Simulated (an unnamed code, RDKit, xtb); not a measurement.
System: ethene, C2H4, net charge 0, singlet state. SMILES: C=C

Atoms: C1, C2, H3, H4, H5, H6. Bonds: C1-C2, C1-H3, C1-H4, C2-H5, C2-H6.

Optimised bond lengths (Å) and angles (degrees) at several levels: MMFF94 with RDKit; GFN2-xTB with xtb; HF/def2-TZVP with the unnamed code; SVWN5/def2-TZVP with the unnamed code; r2SCAN/def2-TZVP with the unnamed code; wB97X-V/def2-TZVP with the unnamed code; MP2/def2-TZVP with the unnamed code.

```
coordinate  MMFF94  GFN2-xTB  HF/def2-TZVP  SVWN5/def2-TZVP  r2SCAN/def2-TZVP  wB97X-V/def2-TZVP  MP2/def2-TZVP
----------  ------  --------  ------------  ---------------  ----------------  -----------------  -------------
C1-C2        1.336       ___         1.314            1.323             1.326              1.325          1.332
C1-H3        1.085       ___         1.075            1.095             1.085              1.086          1.083
C2-C1-H3     121.1       ___         121.7            121.7             121.7              121.6          121.4
H3-C1-H4     117.9       ___         116.7            116.7             116.7              116.8          117.2
```

**Question.** Fill in the missing entries.

**Answer.** 
- C1-C2, GFN2-xTB: 1.316
- C1-H3, GFN2-xTB: 1.078
- C2-C1-H3, GFN2-xTB: 122.0
- H3-C1-H4, GFN2-xTB: 116.0
